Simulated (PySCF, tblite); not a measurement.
# C2H4OS: changes of charge, part 3 of 3

tblite 0.8.0 and PySCF 2.14.0. Atoms count from 0. The steps go on from the part before.

## (26) Single point (C₂H₄OS): wB97X-D3(BJ)/ma-def2-SVP

Geometry: PBE0-D3(BJ)/def2-SVP, that of another charge or spin state.

The job: settings as JSON, then the geometry in Å.

```
{"job": {"kind": "sp", "xc": "wB97X", "basis": "ma-def2-SVP", "d3": "d3bj", "grid": 2}, "charge": 0, "multiplicity": 1}
C     -0.844585    -0.428742    -0.036245
C     -0.271000     0.899229    -0.158829
O     -0.401134     2.017324    -0.297871
S      2.186494     0.562419     0.021432
H     -1.939336    -0.314005    -0.118327
H     -0.571638    -0.858837     0.939740
H     -0.459453    -1.072770    -0.842627
H      2.337689    -0.769170     0.253981
```

Standard output:

```text
coarse grid: 7368 points
cycle   1  E = -551.5633774428  dE =  4.002e-01  |g| = 7.935e-01  |ddm| = 2.871e+00
cycle   2  E = -551.4776360516  dE =  8.574e-02  |g| = 1.157e+00  |ddm| = 1.994e+00
cycle   3  E = -551.7379044496  dE = -2.603e-01  |g| = 9.865e-02  |ddm| = 1.053e+00
cycle   4  E = -551.7401340533  dE = -2.230e-03  |g| = 4.739e-02  |ddm| = 1.658e-01
cycle   5  E = -551.7407566145  dE = -6.226e-04  |g| = 1.016e-02  |ddm| = 6.792e-02
cycle   6  E = -551.7408130473  dE = -5.643e-05  |g| = 2.986e-03  |ddm| = 2.582e-02
cycle   7  E = -551.7408233012  dE = -1.025e-05  |g| = 1.139e-03  |ddm| = 1.221e-02
cycle   8  E = -551.7408252483  dE = -1.947e-06  |g| = 3.607e-04  |ddm| = 5.518e-03
final grid: 66864 points
cycle   9  E = -551.8081183776  dE = -1.061e-05  |g| = 5.994e-03  |ddm| = 2.329e-02
cycle  10  E = -551.8081126431  dE =  5.735e-06  |g| = 8.468e-03  |ddm| = 1.030e-02
cycle  11  E = -551.8081253032  dE = -1.266e-05  |g| = 3.852e-04  |ddm| = 5.939e-03
cycle  12  E = -551.8081253512  dE = -4.805e-08  |g| = 1.327e-04  |ddm| = 6.884e-04
cycle  13  E = -551.8081253638  dE = -1.258e-08  |g| = 5.771e-05  |ddm| = 3.777e-04
cycle  14  E = -551.8081253664  dE = -2.627e-09  |g| = 2.057e-05  |ddm| = 1.426e-04
converged SCF energy = -551.8081253664
```

It took 1.9 s on 1 thread of Arm Neoverse V2, shared host.

## (27) Single point (C2H4OS+ (doublet), CC#[O+].[SH]): wB97X-D3(BJ)/ma-def2-SVP

Geometry: PBE0-D3(BJ)/def2-SVP.

Settings changed since step 26:

```diff
@@ -1,2 +1,2 @@
-{"job": {"kind": "sp", "xc": "wB97X", "basis": "ma-def2-SVP", "d3": "d3bj", "grid": 2}, "charge": 0, "multiplicity": 1}
+{"job": {"kind": "sp", "xc": "wB97X", "basis": "ma-def2-SVP", "d3": "d3bj", "grid": 2}, "charge": 1, "multiplicity": 2}
 C     -0.844585    -0.428742    -0.036245
```

Standard output:

```text
final grid: 66864 points
cycle   1  E = -551.4858453342  dE = -4.876e-02  |g| = 1.714e-01  |ddm| = 6.896e-01
cycle   2  E = -551.4914824123  dE = -5.637e-03  |g| = 1.505e-01  |ddm| = 4.101e-01
cycle   3  E = -551.5000525632  dE = -8.570e-03  |g| = 4.699e-02  |ddm| = 1.492e-01
cycle   4  E = -551.5008807984  dE = -8.282e-04  |g| = 6.527e-03  |ddm| = 4.002e-02
cycle   5  E = -551.5009257933  dE = -4.499e-05  |g| = 2.354e-03  |ddm| = 1.622e-02
cycle   6  E = -551.5009358758  dE = -1.008e-05  |g| = 8.176e-04  |ddm| = 8.976e-03
cycle   7  E = -551.5009386940  dE = -2.818e-06  |g| = 4.094e-04  |ddm| = 4.618e-03
cycle   8  E = -551.5009395423  dE = -8.483e-07  |g| = 2.040e-04  |ddm| = 2.674e-03
cycle   9  E = -551.5009397945  dE = -2.522e-07  |g| = 7.853e-05  |ddm| = 1.842e-03
cycle  10  E = -551.5009398250  dE = -3.041e-08  |g| = 4.990e-05  |ddm| = 4.637e-04
cycle  11  E = -551.5009398371  dE = -1.213e-08  |g| = 3.779e-05  |ddm| = 1.913e-04
cycle  12  E = -551.5009398510  dE = -1.392e-08  |g| = 3.267e-05  |ddm| = 2.289e-04
cycle  13  E = -551.5009398647  dE = -1.365e-08  |g| = 2.925e-05  |ddm| = 2.679e-04
cycle  14  E = -551.5009398777  dE = -1.307e-08  |g| = 2.097e-05  |ddm| = 3.243e-04
cycle  15  E = -551.5009398883  dE = -1.053e-08  |g| = 1.390e-05  |ddm| = 3.860e-04
cycle  16  E = -551.5009398931  dE = -4.848e-09  |g| = 7.293e-06  |ddm| = 3.388e-04
converged SCF energy = -551.5009398931
```

It took 5.3 s on 1 thread of Arm Neoverse V2, shared host.

## (28) Single point (C2H4OS): wB97X-D3(BJ)/ma-def2-SVP in acetonitrile

Geometry: PBE0-D3(BJ)/def2-SVP.

The job: settings as JSON, then the geometry in Å.

```
{"job": {"kind": "sp", "xc": "wB97X", "basis": "ma-def2-SVP", "d3": "d3bj", "grid": 2, "solvent": "acetonitrile"}, "charge": 0, "multiplicity": 1}
C     -0.735089    -0.413809     0.014058
C      0.118171     0.817481    -0.147644
O     -0.309092     1.909865    -0.386047
S      1.896530     0.593507     0.036051
H     -1.787375    -0.127479    -0.109140
H     -0.583589    -0.859504     1.008434
H     -0.464079    -1.168019    -0.739883
H      1.881180    -0.734602     0.277398
```

Standard output:

```text
final grid: 66864 points
cycle   1  E = -551.8816437600  dE = -1.769e-03  |g| = 3.914e-02  |ddm| = 2.610e-01
cycle   2  E = -551.8816903847  dE = -4.662e-05  |g| = 4.354e-02  |ddm| = 7.980e-02
cycle   3  E = -551.8820420019  dE = -3.516e-04  |g| = 5.567e-03  |ddm| = 3.655e-02
cycle   4  E = -551.8820572843  dE = -1.528e-05  |g| = 1.369e-03  |ddm| = 1.922e-02
cycle   5  E = -551.8820584809  dE = -1.197e-06  |g| = 3.276e-04  |ddm| = 6.224e-03
cycle   6  E = -551.8820585269  dE = -4.600e-08  |g| = 9.649e-05  |ddm| = 8.997e-04
cycle   7  E = -551.8820585332  dE = -6.273e-09  |g| = 3.062e-05  |ddm| = 4.348e-04
converged SCF energy = -551.8820585332
```

Run time: 1.8 s. Hardware: 1 thread of Arm Neoverse V2, shared host; peak memory 0.5 GiB.

## (29) Single point (C2H4OS+ (doublet), CC#[O+].[SH]): wB97X-D3(BJ)/ma-def2-SVP in acetonitrile

Geometry: PBE0-D3(BJ)/def2-SVP.

The job: settings as JSON, then the geometry in Å.

```
{"job": {"kind": "sp", "xc": "wB97X", "basis": "ma-def2-SVP", "d3": "d3bj", "grid": 2, "solvent": "acetonitrile"}, "charge": 1, "multiplicity": 2}
C     -0.844585    -0.428742    -0.036245
C     -0.271000     0.899229    -0.158829
O     -0.401134     2.017324    -0.297871
S      2.186494     0.562419     0.021432
H     -1.939336    -0.314005    -0.118327
H     -0.571638    -0.858837     0.939740
H     -0.459453    -1.072770    -0.842627
H      2.337689    -0.769170     0.253981
```

Standard output:

```text
final grid: 66864 points
cycle   1  E = -551.5999957441  dE = -1.428e-03  |g| = 3.389e-02  |ddm| = 2.068e-01
cycle   2  E = -551.5997883593  dE =  2.074e-04  |g| = 4.452e-02  |ddm| = 6.793e-02
cycle   3  E = -551.6005055790  dE = -7.172e-04  |g| = 3.309e-03  |ddm| = 3.077e-02
cycle   4  E = -551.6005175705  dE = -1.199e-05  |g| = 1.269e-03  |ddm| = 9.333e-03
cycle   5  E = -551.6005198119  dE = -2.241e-06  |g| = 2.618e-04  |ddm| = 4.556e-03
cycle   6  E = -551.6005200021  dE = -1.902e-07  |g| = 1.234e-04  |ddm| = 1.132e-03
cycle   7  E = -551.6005200446  dE = -4.249e-08  |g| = 3.703e-05  |ddm| = 6.627e-04
cycle   8  E = -551.6005200517  dE = -7.111e-09  |g| = 2.182e-05  |ddm| = 2.229e-04
converged SCF energy = -551.6005200517
```

Run time: 3.2 s. Hardware: 1 thread of Arm Neoverse V2, shared host; peak memory 0.51 GiB.

## (30) Changes of charge: wB97X-D3(BJ)/ma-def2-SVP

This step combines the energies above: geometries from PBE0-D3(BJ)/def2-SVP, zero-point and thermal terms from PBE0-D3(BJ)/def2-SVP.

The job: settings as JSON, then the geometry in Å.

```
{"job": {"kind": "rx", "dirs": [1], "geom": {"xc": "PBE0", "basis": "def2-SVP", "d3": "d3bj", "grid": 1}, "hess": 1, "level": {"xc": "wB97X", "basis": "ma-def2-SVP", "d3": "d3bj", "grid": 2, "solvents": ["acetonitrile"]}}, "charge": 0, "multiplicity": 1}
C     -0.735089    -0.413809     0.014058
C      0.118171     0.817481    -0.147644
O     -0.309092     1.909865    -0.386047
S      1.896530     0.593507     0.036051
H     -1.787375    -0.127479    -0.109140
H     -0.583589    -0.859504     1.008434
H     -0.464079    -1.168019    -0.739883
H      1.881180    -0.734602     0.277398
```

Output (the driver's rows laid out field by field):

```text
ionisation and electron attachment, wB97X-D3(BJ)/ma-def2-SVP // PBE0-D3(BJ)/def2-SVP

row 1
  change                  oxidation
  charge                  1
  multiplicity            2
  vertical_ev             10.341
  vertical_s2             0.76
  formula                 C2H4OS
  smiles                  CC#[O+].[SH]
  kept                    no
  pieces                  2
  point_group             C1
  faults                  imaginary_mode
  adiabatic_electronic_ev 10.0692
  adiabatic_ev            9.9889
  free_energy_ev          9.9243
  s2                      0.755
  bonds_moved             1 3 1.802 2.487; 1 2 1.197 1.134; 0 1 1.507 1.452; 3 7 1.35 1.36
  spin_on                 3 S 1.046
  charge_moved            2 O 0.309; 1 C 0.254; 3 S 0.16
  vertical_back_ev        8.3589
  relaxation_parent_ev    1.7102
  relaxation_ion_ev       0.2718
  reorganisation_ev       1.982
  solution                solvent acetonitrile, absolute_potential_v 7.5162, solvation_parent_kj -29.1, solvation_ion_kj -261.45
```

It took 25 s on 1 thread of Arm Neoverse V2, shared host; peak memory 0.51 GiB.

Energy taken up on oxidation, or given off on reduction (eV; adiabatic with zero-point energy):

```csv
change,product,vertical,adiabatic,free energy,reorganisation,⟨S²⟩
oxidation (multiplicity 2),CC#[O+].[SH] (rearranged),10.34,9.99,9.92,1.98,0.76
```

On oxidation to multiplicity 2 charge changes most on O2 (+0.31 e), C1 (+0.25 e), S3 (+0.16 e); the spin sits on S3 (1.05); the bond C1–S3 goes from 1.802 to 2.487 Å; the absolute potential is 7.52 V in acetonitrile.

The driver flags rows whose values are rough: an imaginary mode (oxidation).

## (31) What came out

This closing draws on all 3 parts.

| quantity | value |
| --- | --- |
| strongest single infrared mode (GFN2-xTB) | 1792 cm⁻¹, 464 km/mol |
| zero-point energy (GFN2-xTB) | 34.0 kcal/mol |
| point group | Cs |
| rotational constants (main isotopes) | 9.98, 4.89, 3.35 GHz |
| ionisation energy (wB97X-D3(BJ)/ma-def2-TZVP) | vertical 10.18 eV, adiabatic 9.91 eV |
| ionisation energy (r2SCAN/aug-pcseg-1) | vertical 9.99 eV, adiabatic 9.67 eV |
| ionisation energy (wB97X-D3(BJ)/ma-def2-SVP) | vertical 10.34 eV, adiabatic 9.99 eV |

In words: No mode is imaginary among the 18: a minimum at this level. The strongest single mode, at 1792 cm⁻¹, moves mainly C1 and O2. GFN2-xTB is a fitted tight-binding method: band positions and strengths are rough. Its intensities can rank the bands wrongly. Over 3 steps the energy fell by 0.022 eV; of the close pairs, S3–H7 changed most, 1.334 to 1.350 Å (PBE0/def2-SVP). At wB97X-D3(BJ)/ma-def2-TZVP, relaxation with the zero-point term after oxidation moves the energy taken up from 10.18 eV (vertical) to 9.91 eV (adiabatic, with zero-point energy). The driver flags rows whose values are rough: an imaginary mode (oxidation).
